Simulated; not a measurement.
Program: an electronic-structure code.

Input:

```yaml
crystal:
  periodic: [false, false, false]
  atoms:
    - { symbol: C, position_ang: [-0.366151, 0.808301, -1.801133] }
    - { symbol: C, position_ang: [-0.02887, 0.15074, -0.678064] }
    - { symbol: C, position_ang: [0.552059, -0.792059, 0.394174] }
    - { symbol: C, position_ang: [-0.014664, -0.559629, 1.660604] }
    - { symbol: H, position_ang: [0.036354, 1.940371, -1.995049] }
    - { symbol: H, position_ang: [-1.2387, 0.263288, -2.2916] }
    - { symbol: H, position_ang: [1.484776, -1.313806, 0.117945] }
    - { symbol: H, position_ang: [-0.706423, 0.250154, 1.985041] }
    - { symbol: H, position_ang: [0.265373, -1.271168, 2.428302] }
total_charge: 1
magnetization:
  spin_polarized: true
basis:
  gaussian: { orbitals: STO-3G }
hamiltonian:
  xc: r2scanh
md:
  timestep: 1.0
  n_steps: 25
  ensemble: npt_langevin
  temperature: 200.0
  initial_velocities: maxwell_boltzmann
  seed: 81436
  pressure: 1.0
```

Launched with:

```bash
$ dft run input.yaml --threads 1 --pin off --max-ram 2048MiB --backend cpu --events-out ev --progress --plain --runs-dir out
```

Does this input run?

The input was rejected before any iteration.

```
Error: invalid value for `basis.gaussian`: such a run doesn't read md.pressure; remove what it names
```

Timing: the r2SCANh/STO-3G dynamics run behind this (9 atoms in its input) lasted 0.02 s of wall time on one thread of Arm Neoverse V1. The host was shared, so the time is rough. The program was a development build.
